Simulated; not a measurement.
Born–Oppenheimer molecular dynamics of H4OSi (6 atoms, charge 0, multiplicity 1). It starts at the highest image of a converged band. Of that band: Beside the main top the profile has a ripple of under 15 meV (maxima at images 1, 4), which may be a very shallow well or noise. Neighbouring images differ by up to 2.1 eV, so the band resolves the path poorly. A vibrational analysis at the climbing image gives one clearly imaginary mode, 1476i cm⁻¹: a first-order saddle point.

Theory: RKS B3LYP-D4/def2-SVP.

```json
{
 "ensemble": "NVE (velocity Verlet)",
 "time step": "0.5 fs",
 "steps asked": "200",
 "starting velocities drawn for": "100 K",
 "seed": "3857"
}
```

First frame:

```xyz
6
Properties=species:S:1:pos:R:3
Si 0.160 0.043 -0.345
O 0.677 0.192 1.515
H 0.594 -0.662 1.974
H 1.515 0.009 0.550
H -0.715 1.246 -0.542
H -0.810 -1.110 -0.332
```

(1) How far do the bonds stretch over the last three quarters of this one trajectory? (Pairs bonded in most of those frames.)

Answers

(1) 
```csv
bond,mean (Å),spread (Å),shortest,longest
Si1–O2,1.720,0.103,1.55,1.86
Si1–H4,1.628,0.206,1.28,2.00
Si1–H5,1.532,0.072,1.40,1.66
Si1–H6,1.533,0.070,1.40,1.67
O2–H3,0.976,0.020,0.94,1.02
```

Mean temperature of the second half: 3481 K. The conserved energy stayed within 1.3 meV per atom of its start (net change -0.18 meV per atom), so the integration is sound. The kinetic energy rose, since the run started high on the potential surface and went downhill. A run of 0.1 ps of so small a system gives no equilibrium averages. The orbitals stay closed-shell, which can raise the energy where a bond breaks towards radicals; this wasn't checked here.

Time of the run: 4 min on 1 thread of AMD EPYC 7R43 64-Core Processor (Zen 3) (shared host), peak memory 0.11 GiB.
